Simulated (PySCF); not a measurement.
Compound: C3H6N2.
Numbering: `[CH2:1]=[CH:2]/[CH:3]=[N:4]/[NH2:5]` (hydrogens: H6, H7 on C1; H8 on C2; H9 on C3; H10, H11 on N5)

Computed by this run: PBE0/6-31G* geometry optimisation, gas phase in PySCF; density fitting, grid level 1; the optimiser is geomeTRIC in internal coordinates, started from a GFN2-xTB structure.

Step 0: E = -6179.3844 eV
```
atom  x, y, z in Å  |  force x, y, z in eV/Å
C1      2.0962    0.4481   -0.4112    0.214   0.075  -0.004
C2      0.9951   -0.2870   -0.2805   -0.114  -0.115  -0.014
C3     -0.3303    0.2178   -0.5167    0.005   0.484  -0.131
N4     -1.3415   -0.5468   -0.3828   -0.380  -0.707   0.087
N5     -2.5804   -0.0661   -0.5222   -0.044   0.321   0.193
H6      2.0509    1.4847   -0.7037   -0.028   0.361  -0.097
H7      3.0764    0.0435   -0.2307    0.324  -0.158   0.067
H8      1.0467   -1.3258    0.0124    0.041  -0.274   0.086
H9     -0.4336    1.2698   -0.8131   -0.035   0.119   0.008
H10    -2.7063    0.8346   -0.9830   -0.006  -0.134  -0.106
H11    -3.2632   -0.7750   -0.7377    0.023   0.027  -0.087
```

Step 1: E = -6179.4187 eV
```
atom  x, y, z in Å  |  force x, y, z in eV/Å
C1      2.0983    0.4559   -0.4177    0.021   0.027  -0.011
C2      0.9958   -0.2915   -0.2836    0.011  -0.060   0.010
C3     -0.3467    0.2042   -0.4969   -0.060  -0.027  -0.022
N4     -1.3600   -0.5705   -0.3471    0.168  -0.002   0.038
N5     -2.5935   -0.0358   -0.4747   -0.134   0.020  -0.075
H6      2.0434    1.5063   -0.6980    0.004  -0.020   0.005
H7      3.0894    0.0454   -0.2502   -0.017   0.006   0.000
H8      1.0655   -1.3401    0.0014   -0.002   0.019  -0.001
H9     -0.4678    1.2575   -0.7907    0.003   0.020   0.027
H10    -2.6533    0.8057   -1.0490   -0.009  -0.001   0.002
H11    -3.2611   -0.7392   -0.7628    0.014   0.017   0.028
```

Q: Estimate the geometry and energy of step 2. (The exact step hangs on the optimiser's Hessian estimate; all steps are aligned on step 1, rigid shifts and turns removed.)

A: E = -6179.4188 eV, largest force 0.082 eV/Å
```
atom  x, y, z in Å  |  force x, y, z in eV/Å
C1      2.1003    0.4525   -0.4195    0.016  -0.013  -0.001
C2      0.9944   -0.2900   -0.2842    0.032   0.057   0.023
C3     -0.3455    0.2181   -0.4885   -0.034  -0.046   0.025
N4     -1.3558   -0.5592   -0.3376   -0.030  -0.005  -0.076
N5     -2.5952   -0.0369   -0.4847   -0.020   0.047   0.017
H6      2.0514    1.5044   -0.6934   -0.005  -0.003   0.000
H7      3.0892    0.0354   -0.2589    0.004  -0.001  -0.003
H8      1.0585   -1.3404   -0.0065   -0.007   0.007   0.001
H9     -0.4644    1.2755   -0.7694    0.005  -0.018  -0.012
H10    -2.6636    0.7905   -1.0781    0.011  -0.026   0.018
H11    -3.2594   -0.7519   -0.7485    0.027   0.002   0.008
```

The energy changes by 0.0000 eV. The first-order estimate −F·Δx gives -0.0025 eV and the mean of the old and new forces, exact on a quadratic surface, -0.0002 eV. The step makes an angle of 80° with the force vector and moves no atom by more than 0.034 Å.

What follows is the cost of the whole optimisation. On an Arm Neoverse N1 with one thread, no GPU, shared host with 32 logical CPUs at a one-minute load of 23, this took 18 s wall and 0.37 GiB of memory at its peak.
